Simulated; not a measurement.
**Band gap of C (diamond, reached by relaxing a model structure of the beta-Sn type; Fd-3m, No. 227, 2 atoms in the cell) at several levels of theory**

No measured value is used here.

```tsv
level (code)	value (eV)	cell (Å³/atom)
PBE	4.13	5.70
PBEsol	4.04	5.61
PBE-D3(BJ)	4.16	5.63
r²SCAN	4.36	5.64
HSE06	5.30	5.64
PBE0	6.05	5.64
```

Computed values are for a static lattice.  PBE, PBEsol, PBE-D3(BJ), r²SCAN, HSE06, PBE0: the gap is read on the k mesh or supercell of the run alone and can be too large. Values are at the level's own relaxed cell; HSE06 at the r²SCAN cell; PBE0 at the r²SCAN cell. K meshes differ between the levels. The program's density-functional and Hartree–Fock values are scalar-relativistic unless marked +SOC, with PAW data made under PBE.

A model structure was made by putting elements into a prototype or built by hand; here it relaxed to diamond, so the gaps are those of diamond and not of a beta-Sn phase of carbon.

The program is an electronic-structure code.
